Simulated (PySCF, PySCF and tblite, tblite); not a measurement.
# C4H10O: conformers and averaged spectra

Which conformers does C4H10O (`CCCOC`) populate, and what do their averaged NMR parameters look like?

Programs: PySCF 2.14.0 with density-fitted response routines of our own, and tblite 0.8.0. All values are computed, except where a source is named. Atoms count from 0 throughout.

## 1. The starting structure

15 atoms, charge 0, multiplicity 1; geometry from: MMFF94s geometry.

Bonds of the start (Å): C0–C1 1.51, C0–H5 1.10, C0–H6 1.09, C0–H7 1.10, C1–C2 1.55, C1–H8 1.09, C1–H9 1.09, C2–H10 1.10, C2–H11 1.10, C2–O3 1.42, C4–H12 1.10, C4–H13 1.10, C4–H14 1.09, O3–C4 1.42.

## 2. GFN2-xTB relaxation, conformer 1

What the job is given:

```
{"job": {"xc": "GFN2-xTB", "basis": "xTB", "kind": "relax"}, "charge": 0, "multiplicity": 1}
C     -2.079700     0.206700    -0.495400
C     -0.588300     0.081900    -0.663100
C      0.051200    -0.684200     0.517600
O      1.433900    -0.900400     0.293300
C      2.239500     0.222300     0.606600
H     -2.517500     0.756300    -1.344700
H     -2.565900    -0.771100    -0.456400
H     -2.333100     0.758300     0.425800
H     -0.136500     1.072700    -0.737900
H     -0.355600    -0.440100    -1.588000
H     -0.430000    -1.669000     0.596500
H     -0.124800    -0.165300     1.468200
H      2.089600     0.541100     1.646700
H      2.027500     1.050100    -0.084500
H      3.285300    -0.051300     0.470700
```

The run is started by

```console
> OMP_NUM_THREADS=1 python ens_run.py task.json out
```

This one command runs the whole study; its stages follow in the order run.

What it wrote:

```text
step      E/eV     max force
  0    -482.10792    0.927
  1    -482.12975    0.308
  2    -482.13656    0.226
  3    -482.14401    0.227
  4    -482.14742    0.129
  5    -482.14926    0.100
  6    -482.15019    0.069
  7    -482.15081    0.057
  8    -482.15117    0.039
  9    -482.15117    0.039
 10    -482.15131    0.036
 11    -482.15159    0.033
 12    -482.15173    0.034
 13    -482.15210    0.040
 14    -482.15238    0.037
 15    -482.15265    0.033
 16    -482.15284    0.035
 17    -482.15300    0.029
 18    -482.15313    0.028
 19    -482.15321    0.020
 20    -482.15327    0.017
 21    -482.15331    0.018
 22    -482.15336    0.021
 23    -482.15342    0.021
 24    -482.15349    0.020
 25    -482.15357    0.026
 26    -482.15367    0.024
 27    -482.15380    0.028
 28    -482.15396    0.034
 29    -482.15412    0.031
 30    -482.15425    0.025
 31    -482.15437    0.028
 32    -482.15450    0.028
 33    -482.15462    0.025
 34    -482.15473    0.024
 35    -482.15485    0.024
 36    -482.15497    0.026
 37    -482.15508    0.021
 38    -482.15516    0.020
 39    -482.15521    0.016
 40    -482.15526    0.019
 41    -482.15531    0.023
 42    -482.15536    0.022
 43    -482.15540    0.019
 44    -482.15545    0.022
 45    -482.15554    0.027
 46    -482.15565    0.028
 47    -482.15577    0.026
 48    -482.15585    0.022
 49    -482.15591    0.017
 50    -482.15596    0.015
 51    -482.15600    0.019
 52    -482.15604    0.024
 53    -482.15608    0.024
 54    -482.15612    0.021
 55    -482.15618    0.021
 56    -482.15625    0.028
 57    -482.15634    0.042
 58    -482.15644    0.031
 59    -482.15655    0.028
 60    -482.15667    0.025
 61    -482.15675    0.030
 62    -482.15687    0.031
 63    -482.15696    0.024
 64    -482.15701    0.021
 65    -482.15703    0.015
 66    -482.15706    0.013
 67    -482.15708    0.011
 68    -482.15710    0.010
 69    -482.15711    0.007
 70    -482.15711    0.005
 71    -482.15711    0.004
 72    -482.15712    0.004
```

Gain 0.049 eV; displacement 0.11 Å root mean square.

**GFN2-xTB relaxation, conformer 2**

What the job is given:

```
{"job": {"xc": "GFN2-xTB", "basis": "xTB", "kind": "relax"}, "charge": 0, "multiplicity": 1}
C     -2.013400     0.278300    -0.050800
C     -1.068600    -0.806700    -0.512800
C      0.384500    -0.320100    -0.597700
O      0.833200     0.071000     0.686200
C      2.172500     0.534600     0.667000
H     -1.773200     0.643600     0.948200
H     -2.000400     1.134000    -0.743600
H     -3.039600    -0.100000    -0.013800
H     -1.379700    -1.193400    -1.478400
H     -1.123500    -1.641400     0.216500
H      0.434500     0.537800    -1.284600
H      1.006800    -1.125000    -0.985600
H      2.464100     0.811100     1.686000
H      2.254400     1.422300     0.020300
H      2.843900    -0.238100     0.300200
```

What it wrote:

```text
step      E/eV     max force
  0    -482.10808    0.920
  1    -482.13334    0.243
  2    -482.13688    0.216
  3    -482.14189    0.129
  4    -482.14339    0.106
  5    -482.14450    0.068
  6    -482.14488    0.060
  7    -482.14524    0.061
  8    -482.14548    0.042
  9    -482.14564    0.031
 10    -482.14564    0.031
 11    -482.14570    0.026
 12    -482.14593    0.036
 13    -482.14601    0.038
 14    -482.14626    0.040
 15    -482.14648    0.042
 16    -482.14682    0.047
 17    -482.14712    0.046
 18    -482.14737    0.040
 19    -482.14755    0.029
 20    -482.14772    0.032
 21    -482.14788    0.032
 22    -482.14797    0.022
 23    -482.14801    0.018
 24    -482.14805    0.019
 25    -482.14809    0.021
 26    -482.14816    0.025
 27    -482.14823    0.024
 28    -482.14829    0.021
 29    -482.14835    0.020
 30    -482.14843    0.026
 31    -482.14851    0.024
 32    -482.14857    0.021
 33    -482.14862    0.019
 34    -482.14866    0.018
 35    -482.14871    0.020
 36    -482.14876    0.017
 37    -482.14881    0.018
 38    -482.14887    0.021
 39    -482.14893    0.021
 40    -482.14898    0.016
 41    -482.14902    0.012
 42    -482.14904    0.009
 43    -482.14905    0.009
 44    -482.14906    0.007
 45    -482.14907    0.007
 46    -482.14908    0.008
 47    -482.14908    0.007
 48    -482.14909    0.007
 49    -482.14910    0.008
 50    -482.14911    0.009
 51    -482.14912    0.009
 52    -482.14913    0.008
 53    -482.14914    0.007
 54    -482.14915    0.006
 55    -482.14915    0.006
 56    -482.14916    0.005
 57    -482.14916    0.007
 58    -482.14917    0.005
 59    -482.14917    0.007
 60    -482.14918    0.006
 61    -482.14918    0.006
 62    -482.14919    0.010
 63    -482.14920    0.012
 64    -482.14921    0.010
 65    -482.14921    0.009
 66    -482.14922    0.009
 67    -482.14923    0.011
 68    -482.14924    0.009
 69    -482.14924    0.004
 70    -482.14924    0.003
```

The energy fell by 0.041 eV, and the atoms moved 0.06 Å (root mean square).

**GFN2-xTB relaxation, conformer 3**

What the job is given:

```
{"job": {"xc": "GFN2-xTB", "basis": "xTB", "kind": "relax"}, "charge": 0, "multiplicity": 1}
C     -1.571900    -0.920200     0.397400
C     -0.894300     0.437300     0.511300
C     -0.065200     0.782600    -0.718400
O      0.904000    -0.193200    -1.048600
C      2.052700    -0.144800    -0.198800
H     -2.247800    -0.941200    -0.475600
H     -0.852500    -1.726200     0.296500
H     -2.179000    -1.109200     1.293600
H     -0.239700     0.412300     1.407300
H     -1.647200     1.209700     0.691900
H      0.398100     1.765700    -0.610000
H     -0.750600     0.852500    -1.582400
H      1.796000    -0.394400     0.836900
H      2.519900     0.847100    -0.254600
H      2.773100    -0.869900    -0.568400
```

What it wrote:

```text
step      E/eV     max force
  0    -482.09788    0.933
  1    -482.12622    0.267
  2    -482.13130    0.240
  3    -482.13859    0.169
  4    -482.14193    0.151
  5    -482.14471    0.088
  6    -482.14568    0.066
  7    -482.14620    0.054
  8    -482.14656    0.044
  9    -482.14687    0.043
 10    -482.14714    0.042
 11    -482.14740    0.038
 12    -482.14740    0.038
 13    -482.14753    0.033
 14    -482.14778    0.027
 15    -482.14786    0.030
 16    -482.14804    0.028
 17    -482.14816    0.030
 18    -482.14836    0.035
 19    -482.14856    0.035
 20    -482.14875    0.032
 21    -482.14887    0.032
 22    -482.14898    0.028
 23    -482.14909    0.028
 24    -482.14921    0.025
 25    -482.14928    0.023
 26    -482.14934    0.022
 27    -482.14939    0.022
 28    -482.14947    0.022
 29    -482.14955    0.027
 30    -482.14964    0.029
 31    -482.14975    0.030
 32    -482.14992    0.038
 33    -482.15014    0.041
 34    -482.15035    0.034
 35    -482.15049    0.024
 36    -482.15057    0.021
 37    -482.15064    0.021
 38    -482.15070    0.020
 39    -482.15075    0.019
 40    -482.15079    0.020
 41    -482.15083    0.021
 42    -482.15087    0.019
 43    -482.15091    0.020
 44    -482.15095    0.020
 45    -482.15098    0.020
 46    -482.15103    0.019
 47    -482.15110    0.020
 48    -482.15116    0.020
 49    -482.15120    0.015
 50    -482.15122    0.013
 51    -482.15125    0.012
 52    -482.15126    0.010
 53    -482.15127    0.009
 54    -482.15128    0.009
 55    -482.15129    0.009
 56    -482.15130    0.008
 57    -482.15132    0.009
 58    -482.15133    0.010
 59    -482.15134    0.010
 60    -482.15135    0.009
 61    -482.15136    0.007
 62    -482.15137    0.006
 63    -482.15137    0.006
 64    -482.15138    0.005
 65    -482.15138    0.005
 66    -482.15139    0.004
```

Relaxing gained 0.054 eV and moved the atoms by 0.07 Å on average (rms).

## 3. GFN2-xTB relaxation, conformer 4

What the job is given:

```
{"job": {"xc": "GFN2-xTB", "basis": "xTB", "kind": "relax"}, "charge": 0, "multiplicity": 1}
C     -2.292600    -0.094900    -0.117300
C     -1.002300    -0.617100     0.443200
C      0.212400     0.169200    -0.041600
O      1.380600    -0.378700     0.525100
C      2.549000     0.303500     0.121600
H     -2.465200     0.951100     0.170000
H     -2.303500    -0.147200    -1.213200
H     -3.138900    -0.675500     0.261700
H     -0.871100    -1.681200     0.186000
H     -1.034100    -0.591700     1.553100
H      0.109600     1.222000     0.251000
H      0.265700     0.112000    -1.135900
H      2.660400     0.240200    -0.961900
H      3.420900    -0.165700     0.584100
H      2.504600     1.362000     0.427700
```

What it wrote:

```text
step      E/eV     max force
  0    -482.11824    1.161
  1    -482.14295    0.252
  2    -482.14576    0.214
  3    -482.14985    0.120
  4    -482.15128    0.112
  5    -482.15234    0.078
  6    -482.15270    0.048
  7    -482.15304    0.055
  8    -482.15331    0.053
  9    -482.15349    0.044
 10    -482.15360    0.040
 11    -482.15360    0.040
 12    -482.15366    0.034
 13    -482.15383    0.023
 14    -482.15387    0.022
 15    -482.15395    0.020
 16    -482.15399    0.020
 17    -482.15404    0.017
 18    -482.15406    0.017
 19    -482.15409    0.016
 20    -482.15411    0.012
 21    -482.15412    0.011
 22    -482.15413    0.006
 23    -482.15414    0.006
 24    -482.15414    0.005
 25    -482.15415    0.007
 26    -482.15415    0.007
 27    -482.15416    0.009
 28    -482.15417    0.012
 29    -482.15418    0.012
 30    -482.15420    0.010
 31    -482.15420    0.006
 32    -482.15421    0.005
 33    -482.15421    0.005
 34    -482.15422    0.004
 35    -482.15422    0.003
```

Gain 0.036 eV; displacement 0.02 Å root mean square.

**GFN2-xTB relaxation, conformer 5**

What the job is given:

```
{"job": {"xc": "GFN2-xTB", "basis": "xTB", "kind": "relax"}, "charge": 0, "multiplicity": 1}
C      1.520600     0.733400     0.111700
C      0.639600    -0.207000     0.920500
C     -0.173600    -1.162300     0.064100
O     -1.538100    -0.727100    -0.096200
C     -1.706600     0.366400    -0.957100
H      2.102700     1.367700     0.776300
H      2.203900     0.180900    -0.530700
H      0.920300     1.397200    -0.520100
H      0.002900     0.362600     1.601300
H      1.314500    -0.810300     1.559900
H     -0.238700    -2.129800     0.567500
H      0.268600    -1.344400    -0.917900
H     -1.362800     1.290700    -0.480700
H     -2.769500     0.478800    -1.173200
H     -1.188300     0.211100    -1.910500
```

What it wrote:

```text
step      E/eV     max force
  0    -482.03272    1.153
  1    -482.06543    0.264
  2    -482.07238    0.242
  3    -482.08090    0.263
  4    -482.08493    0.184
  5    -482.08666    0.092
  6    -482.08754    0.084
  7    -482.08811    0.057
  8    -482.08837    0.038
  9    -482.08837    0.038
 10    -482.08844    0.024
 11    -482.08850    0.016
 12    -482.08853    0.019
 13    -482.08859    0.018
 14    -482.08862    0.014
 15    -482.08865    0.014
 16    -482.08869    0.016
 17    -482.08874    0.022
 18    -482.08878    0.021
 19    -482.08881    0.016
 20    -482.08884    0.017
 21    -482.08886    0.013
 22    -482.08888    0.012
 23    -482.08889    0.009
 24    -482.08891    0.009
 25    -482.08892    0.011
 26    -482.08894    0.013
 27    -482.08895    0.014
 28    -482.08897    0.011
 29    -482.08899    0.014
 30    -482.08902    0.017
 31    -482.08905    0.018
 32    -482.08908    0.013
 33    -482.08910    0.011
 34    -482.08912    0.010
 35    -482.08913    0.011
 36    -482.08915    0.009
 37    -482.08916    0.009
 38    -482.08917    0.009
 39    -482.08918    0.009
 40    -482.08919    0.010
 41    -482.08920    0.007
 42    -482.08921    0.007
 43    -482.08921    0.006
 44    -482.08921    0.006
 45    -482.08922    0.005
 46    -482.08922    0.007
 47    -482.08923    0.006
 48    -482.08923    0.005
 49    -482.08924    0.008
 50    -482.08925    0.008
 51    -482.08926    0.013
 52    -482.08928    0.013
 53    -482.08929    0.013
 54    -482.08931    0.014
 55    -482.08932    0.013
 56    -482.08933    0.009
 57    -482.08934    0.010
 58    -482.08935    0.008
 59    -482.08936    0.009
 60    -482.08936    0.009
 61    -482.08937    0.007
 62    -482.08938    0.007
 63    -482.08938    0.008
 64    -482.08939    0.009
 65    -482.08940    0.008
 66    -482.08941    0.006
 67    -482.08941    0.006
 68    -482.08942    0.007
 69    -482.08942    0.005
 70    -482.08943    0.004
 71    -482.08943    0.003
```

Gain 0.057 eV; displacement 0.05 Å root mean square.

## 4. DFT optimisation, start 1: PBE0-D3(BJ)/def2-SVP

What the job is given:

```
{"job": {"kind": "geom", "xc": "PBE0", "basis": "def2-SVP", "d3": "d3bj", "grid": 1, "maxiter": 40}, "charge": 0, "multiplicity": 1}
C     -2.092468     0.196280    -0.489049
C     -0.577538     0.126914    -0.627780
C      0.044233    -0.680781     0.515563
O      1.426398    -0.918794     0.373863
C      2.239475     0.210553     0.566510
H     -2.522895     0.766855    -1.308274
H     -2.523886    -0.801972    -0.500310
H     -2.367964     0.677576     0.446980
H     -0.168643     1.139403    -0.629277
H     -0.309391    -0.348037    -1.573530
H     -0.407277    -1.676435     0.545645
H     -0.154716    -0.177114     1.475036
H      2.008789     0.706967     1.517653
H      2.135456     0.937751    -0.246435
H      3.266013    -0.151176     0.588790
```

What it wrote:

```text
step      E/eV     max force
  0     -6345.99009   0.9038
  1     -6346.02462   0.2701
  2     -6346.02617   0.1150
  3     -6346.02766   0.0684
  4     -6346.02688   0.1787
  5     -6346.02808   0.0243
```

Wall time 18 s (1 thread of Intel Xeon 6975P-C, shared host); peak memory 0.49 GiB.

Relaxing gained 0.038 eV and moved the atoms by 0.05 Å on average (rms).

## 5. DFT optimisation, start 2: PBE0-D3(BJ)/def2-SVP

What the job is given:

```
{"job": {"kind": "geom", "xc": "PBE0", "basis": "def2-SVP", "d3": "d3bj", "grid": 1, "maxiter": 40}, "charge": 0, "multiplicity": 1}
C     -2.015114     0.294203    -0.061041
C     -1.065455    -0.815347    -0.494196
C      0.370820    -0.315471    -0.605577
O      0.836819     0.033583     0.678804
C      1.806858     1.043342     0.656123
H     -1.681384     0.712700     0.884269
H     -2.038515     1.088703    -0.803988
H     -3.023386    -0.093247     0.062980
H     -1.370396    -1.216791    -1.462482
H     -1.089346    -1.623247     0.238178
H      0.418356     0.560350    -1.273285
H      1.014469    -1.101624    -1.034186
H      2.093111     1.226666     1.689860
H      1.411725     1.969110     0.217074
H      2.690648     0.735625     0.081589
```

What it wrote:

```text
step      E/eV     max force
  0     -6346.02395   0.8886
  1     -6346.07113   0.4001
  2     -6346.08219   0.3760
  3     -6346.08625   0.3815
  4     -6346.03349   1.8133
  5     -6346.09370   0.2517
  6     -6346.09542   0.3747
  7     -6346.09911   0.1161
  8     -6346.10008   0.0999
  9     -6346.10107   0.0290
 10     -6346.10146   0.1692
 11     -6346.10226   0.0501
 12     -6346.10247   0.0163
```

It took 38 s on 1 thread of Intel Xeon 6975P-C, shared host; peak memory 0.49 GiB.

The energy fell by 0.079 eV, and the atoms moved 0.25 Å (root mean square).

## 6. DFT optimisation, start 3: PBE0-D3(BJ)/def2-SVP

What the job is given:

```
{"job": {"kind": "geom", "xc": "PBE0", "basis": "def2-SVP", "d3": "d3bj", "grid": 1, "maxiter": 40}, "charge": 0, "multiplicity": 1}
C     -1.592545    -0.905512     0.402507
C     -0.888636     0.440240     0.523006
C     -0.071974     0.758663    -0.734188
O      0.930926    -0.186715    -1.030749
C      2.049683    -0.141611    -0.183277
H     -2.320800    -0.881370    -0.404801
H     -0.867140    -1.685104     0.183017
H     -2.107357    -1.154751     1.327458
H     -0.231904     0.435977     1.395251
H     -1.620213     1.238264     0.662967
H      0.374237     1.761519    -0.640456
H     -0.729636     0.748407    -1.607684
H      1.811473    -0.458391     0.838276
H      2.479140     0.867870    -0.148059
H      2.780331    -0.829497    -0.605179
```

What it wrote:

```text
step      E/eV     max force
  0     -6346.01838   0.9330
  1     -6346.05534   0.1984
  2     -6346.05617   0.0691
  3     -6346.05764   0.0468
  4     -6346.05791   0.0262
  5     -6346.05798   0.0087
```

Wall time 18 s (1 thread of Intel Xeon 6975P-C, shared host); peak memory 0.5 GiB.

The energy fell by 0.040 eV, and the atoms moved 0.07 Å (root mean square).

## 7. DFT optimisation, start 4: PBE0-D3(BJ)/def2-SVP

What the job is given:

```
{"job": {"kind": "geom", "xc": "PBE0", "basis": "def2-SVP", "d3": "d3bj", "grid": 1, "maxiter": 40}, "charge": 0, "multiplicity": 1}
C     -2.302257    -0.096659    -0.114064
C     -0.994773    -0.627446     0.457943
C      0.203545     0.170292    -0.042849
O      1.378038    -0.369059     0.521037
C      2.404730     0.574709     0.663259
H     -2.452069     0.941947     0.172845
H     -2.296465    -0.154228    -1.200406
H     -3.140929    -0.680153     0.256711
H     -0.856245    -1.672026     0.176070
H     -1.012004    -0.577635     1.547484
H      0.101303     1.230106     0.243261
H      0.258543     0.123882    -1.143075
H      2.698589     0.995647    -0.307366
H      3.251898     0.051947     1.102679
H      2.101947     1.398712     1.322764
```

What it wrote:

```text
step      E/eV     max force
  0     -6345.99445   0.8746
  1     -6346.04899   0.4027
  2     -6346.05989   0.4364
  3     -6346.03663   0.9630
  4     -6346.06762   0.3141
  5     -6346.06807   0.2783
  6     -6346.07566   0.1582
  7     -6346.07665   0.1012
  8     -6346.07748   0.0643
  9     -6346.07805   0.0732
 10     -6346.07800   0.0618
 11     -6346.07834   0.0517
 12     -6346.07829   0.0677
 13     -6346.07846   0.0100
```

It took 40 s on 1 thread of Intel Xeon 6975P-C, shared host; peak memory 0.51 GiB.

The energy fell by 0.084 eV, and the atoms moved 0.25 Å (root mean square).

## 8. DFT optimisation, start 5: PBE0-D3(BJ)/def2-SVP

What the job is given:

```
{"job": {"kind": "geom", "xc": "PBE0", "basis": "def2-SVP", "d3": "d3bj", "grid": 1, "maxiter": 40}, "charge": 0, "multiplicity": 1}
C      1.546257     0.733791     0.108604
C      0.649928    -0.197364     0.919194
C     -0.189001    -1.155811     0.055386
O     -1.531808    -0.764649    -0.123302
C     -1.719773     0.361148    -0.941561
H      2.125602     1.369630     0.774831
H      2.240367     0.155543    -0.498133
H      0.966132     1.372563    -0.552255
H     -0.032151     0.384954     1.541719
H      1.277990    -0.789481     1.586838
H     -0.263989    -2.129300     0.546183
H      0.294574    -1.296261    -0.923726
H     -1.378302     1.282782    -0.457537
H     -2.791456     0.433464    -1.120932
H     -1.198786     0.246980    -1.900505
```

What it wrote:

```text
step      E/eV     max force
  0     -6345.88576   0.9193
  1     -6345.93043   0.2493
  2     -6345.93195   0.0402
  3     -6345.93478   0.1769
  4     -6345.93621   0.1078
  5     -6345.93756   0.0607
  6     -6345.93780   0.2488
  7     -6345.93987   0.0620
  8     -6345.94135   0.0616
  9     -6345.94171   0.2130
 10     -6345.94438   0.0313
 11     -6345.94626   0.1300
 12     -6345.94475   0.3575
 13     -6345.94822   0.0670
 14     -6345.95142   0.0661
 15     -6345.95197   0.3016
 16     -6345.95454   0.1126
 17     -6345.95616   0.1242
 18     -6345.95946   0.2804
 19     -6345.96205   0.1661
 20     -6345.95952   0.3295
 21     -6345.96469   0.1338
 22     -6345.96497   0.1786
 23     -6345.96658   0.0844
 24     -6345.96702   0.2103
 25     -6345.96770   0.1818
 26     -6345.96737   0.1599
 27     -6345.96949   0.0573
 28     -6345.97045   0.0991
 29     -6345.97206   0.2314
 30     -6345.97512   0.2607
 31     -6345.97737   0.2903
 32     -6345.98052   0.0942
 33     -6345.98211   0.1150
 34     -6345.98334   0.1963
 35     -6345.98474   0.1146
 36     -6345.98743   0.1236
 37     -6345.98986   0.0885
 38     -6345.99156   0.1809
 39     -6345.99257   0.3517
 40     -6345.99420   0.3837
 41     -6345.99312   0.3894
 42     -6345.99756   0.1651
 43     -6345.99991   0.0845
 44     -6346.00231   0.3358
 45     -6346.00777   0.3896
 46     -6346.02036   0.4491
 47     -6346.02909   0.5636
 48     -6346.00956   0.9204
 49     -6346.04519   0.3316
 50     -6346.05274   0.2792
 51     -6346.06033   0.2514
 52     -6346.06634   0.4561
 53     -6346.06849   0.5489
 54     -6346.08130   0.1585
 55     -6346.08528   0.2175
 56     -6346.08954   0.1904
 57     -6346.09398   0.1430
 58     -6346.09472   0.1875
 59     -6346.09522   0.1732
 60     -6346.09646   0.0823
```

It took 3 min on 1 thread of Intel Xeon 6975P-C, shared host; peak memory 0.52 GiB.

Why it failed: The run ended before it met its thresholds. Numbers from the part that failed are no properties of the molecule.

[end of part 1 of 4]
